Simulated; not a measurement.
The input, for the program:

```yaml
crystal:
  periodic: [false, false, false]
  atoms:
    - {symbol: B, position_ang: [0.000000, 0.000000, 1.165459]}
    - {symbol: O, position_ang: [0.000000, 0.000000, -0.106612]}
    - {symbol: H, position_ang: [0.000000, 0.000000, -1.058847]}
basis:
  gaussian: {orbitals: cc-pVTZ-DK}
magnetization: {spin_polarized: false}
hamiltonian: {xc: {name: B3LYP}}
correlation: {method: ccsd_t, electrons: valence}
frozen_core: true
output: {forces: true}
```

```sh
$ dft run in.yaml --threads 1 --pin off --events-out ev --progress --plain --max-ram 2393MiB
```

**Question.** What does the program do with this input?

**Answer.** Refused. The input was made wrong on purpose (unknown input key), so the run isn't a sound calculation of what was asked.
```
Error: YAML parse error: error: line 12 column 1: unknown field `frozen_core`, expected one of crystal, accuracy, basis, kpoints, hamiltonian, magnetization, projection, total_charge, correlation, batch, efield, external_charges, scf, relax, neb, saddle, md, ramp, phonons, dielectric, real_time, elastic, magnetic_configurations, gw, evaluate, workflow, output, checkpoint, execution
  --> <input>:12:1
   |
10 | hamiltonian: {xc: {name: B3LYP}}
11 | correlation: {method: ccsd_t, electrons: valence}
12 | frozen_core: true
   | ^ unknown field `frozen_core`, expected one of crystal, accuracy, basis, kpoints, hamiltonian, magnetization, projection, total_charge, correlation, batch, efield, external_charges, scf, relax, neb, saddle, md, ramp, phonons, dielectric, real_time, elastic, magnetic_configurations, gw, evaluate, workflow, output, checkpoint, execution
13 | output: {forces: true}
   |
```

The CCSD(T)/cc-pVTZ-DK run behind this (3 atoms in its input) lasted 0.03 s of wall time on one thread of Arm Neoverse V1. The host was shared with other jobs. The program was a development build.
